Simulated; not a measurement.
# C2H6Si: vertical energies of changing the electron count from a Python script

Wanted for C2H6Si: vertical energies of changing the electron count. SMILES: CC[SiH].

All numbers are computed with an electronic-structure code through its Python package. Level of theory: r2SCAN0/def2-TZVPP.

## Step 1: Starting point

Bond lengths: C1–C2 1.456 Å, C2–Si3 1.838 Å, C1–H4 1.077 Å, C1–H5 1.114 Å, C1–H6 1.135 Å, C2–H7 1.109 Å, C2–H8 1.057 Å, Si3–H9 1.513 Å. Angles: C1–C2–Si3 115.1°, C1–C2–H7 108.8°, C1–C2–H8 110.4°, Si3–C2–H7 107.7°, Si3–C2–H8 107.9°, H7–C2–H8 106.5°, C2–C1–H4 112.1°, C2–C1–H5 115.2°, C2–C1–H6 114.5°, H4–C1–H5 102.5°, H4–C1–H6 107.3°, H5–C1–H6 104.3°, C2–Si3–H9 113.0°.

No structure file is read: the coordinates are typed or built in the script.

## Step 2: Script

Contents of c2h6si.py:

```python
"""Vertical ionisation energy of C2H6Si."""

import logging
import sys

import dft as az
from ase import Atoms

logging.basicConfig(stream=sys.stdout, format="[%(levelname)s] %(message)s")
logger = logging.getLogger("calc")
logger.setLevel(logging.INFO)

config = {
    "basis_set": "def2-TZVPP",
    "xc": "R2SCAN0",
}


def energy(molecule, charge=0, unpaired=0):
    calc = molecule.calculation().basis(gaussian=config["basis_set"]).functional(config["xc"])
    if charge:
        calc = calc.charge(charge)
    if unpaired:
        calc = calc.spin("collinear", total=unpaired)
    return calc.run(threads=1).report["free_energy_ev"]


def main() -> None:
    atoms = Atoms(["C", "C", "Si", "H", "H", "H", "H", "H", "H"], positions=[
        (-0.5657, 0.4546, -0.597),
        (0.3482, -0.5859, -0.1465),
        (1.3966, -0.1331, 1.2943),
        (-1.1251, 0.1533, -1.4664),
        (-0.0793, 1.3973, -0.9387),
        (-1.3152, 0.793, 0.1849),
        (1.0243, -0.856, -0.9837),
        (-0.1861, -1.4626, 0.1029),
        (0.5908, 0.1931, 2.5331),
    ])
    geometry = az.Crystal.molecule_from_ase(atoms)

    # delta-SCF style differences, no relaxation
    parent = energy(geometry, 0, 0)
    cation = energy(geometry, 1, 1)
    logger.info(f"E(N)   = {parent:.5f} eV")
    logger.info(f"E(N-1) = {cation:.5f} eV  (1 unpaired)")
    logger.info(f"vertical ionisation energy {cation - parent:.3f} eV")


if __name__ == "__main__":
    main()
```

## Step 3: The calls as engine input

The engine receives this input (first run):

```yaml
crystal:
  periodic: [false, false, false]
  atoms:
    - { symbol: C, position_ang: [-0.5657, 0.4546, -0.597] }
    - { symbol: C, position_ang: [0.3482, -0.5859, -0.1465] }
    - { symbol: Si, position_ang: [1.3966, -0.1331, 1.2943] }
    - { symbol: H, position_ang: [-1.1251, 0.1533, -1.4664] }
    - { symbol: H, position_ang: [-0.0793, 1.3973, -0.9387] }
    - { symbol: H, position_ang: [-1.3152, 0.793, 0.1849] }
    - { symbol: H, position_ang: [1.0243, -0.856, -0.9837] }
    - { symbol: H, position_ang: [-0.1861, -1.4626, 0.1029] }
    - { symbol: H, position_ang: [0.5908, 0.1931, 2.5331] }
basis:
  gaussian:
    orbitals: def2-TZVPP
hamiltonian:
  xc: r2scan0
```

## Step 4: Running it

The run is started by

```console
$ python c2h6si.py
```

Output:

```text
[INFO] E(N)   = -10045.66570 eV
[INFO] E(N-1) = -10037.94940 eV  (1 unpaired)
[INFO] vertical ionisation energy 7.716 eV
```

Wall time 22 s (1 thread of Arm Neoverse V1, shared host); peak memory 0.52 GiB.

## Step 5: Inputs of later runs

The engine's inputs for the other runs:

Run 2, against run 1:

```diff
@@ -17,0 +18,4 @@
+magnetization:
+  spin_polarized: true
+  initial_magnetization: 1.0
+total_charge: 1.0
```

## Step 6: The runs side by side

The 2 runs, in the order started:

```
run             system  unpaired or total moment  energy (eV)  <S²>  SCF cycles  CPU time (s)
  1             C2H6Si                   not set  -10045.6657  0.00          16           7.1
  2  C2H6Si, charge +1                         1  -10037.9494  0.76          20            14
```

Totals carry meaning only in balanced differences at one level of theory.

## Step 7: Outcome

| quantity | value |
| --- | --- |
| vertical ionisation energy | 7.716 eV |
| runs compared | 2 |

In words: The ionisation energy is a difference of two total energies at the neutral geometry. At this unrelaxed geometry removing an electron costs 7.72 eV. The geometry is a force-field or estimated start, not a minimum of this method, and the basis set is short of its limit. All parts are taken at fixed geometry, without zero-point energy. At an unrelaxed start these energies can be a whole eV from those at the minimum, and a small affinity can change sign.
